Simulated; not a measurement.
# FMg (charge +1): active-space calculation in Python

Aim: an active-space calculation, for FMg (charge +1), run from a script.

Computed with an electronic-structure code, driven from Python. The levels of theory stand in the script.

## Step 1: The system

Bond lengths: Mg1–F2 2.070 Å.

No structure file is read: the coordinates are typed or built in the script.

## Step 2: The script

run_cas.py reads:

```python
# -*- coding: utf-8 -*-
"""Static correlation in FMg(+): natural occupations of an active space."""

import warnings

import dft

warnings.simplefilter("ignore", dft.DeckWarning)

geometry_ang = [
    ("Mg", [0.0, 0.0, 0.0]),
    ("F", [0.0, 0.0, 2.07]),
]
fmg = dft.Crystal.molecule()
for symbol, xyz in geometry_ang:
    fmg = fmg.atom(symbol, xyz)

calculation = fmg.calculation()
calculation = calculation.basis(gaussian="6-31G*")
calculation = calculation.charge(1)
calculation = calculation.correlation(active_electrons=2, active_orbitals=2)
for method in [None, "sc_nevpt2"]:
    r = (calculation if method is None else calculation.correlation(method)).run(threads=1, pin="off").report
    space = r["configurations"]
    state = space["states"][0]
    print(method or "casscf", f"total {r['free_energy_ev'] / 27.211386246:.6f} Ha, active-space state {state['energy']['hartree']:.6f} Ha, mean field {r['reference_energy_ev'] / 27.211386246:.6f} Ha")
    print("  determinants", state["n_determinants"], " natural occupations", [round(n, 3) for n in space["natural_occupations"]])
print("effectively unpaired electrons, sum of min(n, 2 - n):", round(sum(min(n, 2 - n) for n in space["natural_occupations"]), 3))
```

## Step 3: What the engine is handed

The package turns the script's settings into the engine's input (first run):

```yaml
crystal:
  periodic: [false, false, false]
  atoms:
    - { symbol: Mg, position_ang: [0.0, 0.0, 0.0] }
    - { symbol: F, position_ang: [0.0, 0.0, 2.07] }
basis:
  gaussian:
    orbitals: "6-31G*"
total_charge: 1.0
correlation:
  active_space:
    window:
      electrons: 2
      orbitals: 2
```

## Step 4: Launch

On the command line:

```console
> python run_cas.py
```

Standard output:

```text
casscf total -298.781526 Ha, active-space state -298.781526 Ha, mean field -298.756749 Ha
  determinants 4  natural occupations [1.954, 0.046]
sc_nevpt2 total -298.968836 Ha, active-space state -298.781524 Ha, mean field -298.756749 Ha
  determinants 4  natural occupations [1.954, 0.046]
effectively unpaired electrons, sum of min(n, 2 - n): 0.092
```

It took 1 s on 1 thread of Arm Neoverse V2, shared host; peak memory 0.13 GiB.

## Step 5: What changed from run to run

The engine's inputs for the other runs:

Run 2, against run 1:

```diff
@@ -10,0 +11 @@
+  method: sc_nevpt2
```

Lines on the test bed's own set-up are left out of the output.

A comment line of the script is reworded here; the code is as run.

## Step 6: The runs side by side

The 2 runs, in the order started:

```
run     method  energy (eV)  SCF cycles  CPU time (s)
  1    not set   -8130.2595          12          0.25
  2  sc_nevpt2   -8135.3565          13          0.32
```

## Step 7: Outcome

| quantity | value |
| --- | --- |
| natural occupations | 1.954, 0.046 |
| runs compared | 2 |

In words: The natural occupations stay near whole numbers, so one determinant describes the state well. Both runs converged, in 12 to 13 cycles. What to keep in mind:
- The geometry is a force-field or estimated start, not a minimum of this method, and the basis set is short of its limit. The active space starts as a window about the frontier orbitals and is then optimised, not chosen by chemistry.
- The spin state was assumed, and another may lie lower.
